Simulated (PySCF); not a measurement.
## One molecule, a ladder of functionals, a line

Molecule: `Clc1cccs1`, C4H3ClS.

Mapped SMILES: `[Cl:1][c:2]1[cH:3][cH:4][cH:5][s:6]1`. Each H is labelled by its parent atom.

GIAO shieldings (ppm, equivalent atoms averaged) in PySCF 2.14.0 with density-fitted response routines on the PBE0-D3(BJ)/def2-SVP geometry, basis pcSseg-2, gas phase, non-relativistic:

| functional | exact exchange (%) | σ(Cl1) | σ(S6) |
| --- | --- | --- | --- |
| BLYP | 0 | 698.9 | 195.8 |
| BP86 | 0 | 709.7 | 215.3 |
| PBE | 0 | 711.6 | 220.4 |
| B3LYP | 20 | 724.6 | 210.6 |
| mPW1PW91 | 25 | 739.7 | 234.2 |
| BHandHLYP | 50 | 758.7 | 237.3 |
| HF | 100 | 811.0 | 298.2 |

(1) Fit each shielding as a line in the percentage of exact exchange.

(2) What does the line predict for PBE0 (25 %), and what does the run give?

Answers

(1) σ(Cl1) = 707.3 + 1.04 x (rms 4.6 ppm); σ(S6) = 206.7 + 0.85 x (rms 10.5 ppm). The functionals also differ in their semilocal parts, which the line can't hold; Hartree–Fock has no correlation at all.

(2) σ(Cl1): 733.3 predicted, 742.3 computed; σ(S6): 227.9 predicted, 239.0 computed ppm.

Time and hardware: 8 timed runs behind this (inputs of 9 atoms) took 20 to 46 s of wall time each (median 29 s), on one thread of Arm Neoverse V1 (where recorded). Of these: HF/pcSseg-2 NMR shielding, 20 s; BP86/pcSseg-2 NMR shielding, 46 s. Each time covers all that its run computed. Some hosts were shared, so the times are rough.
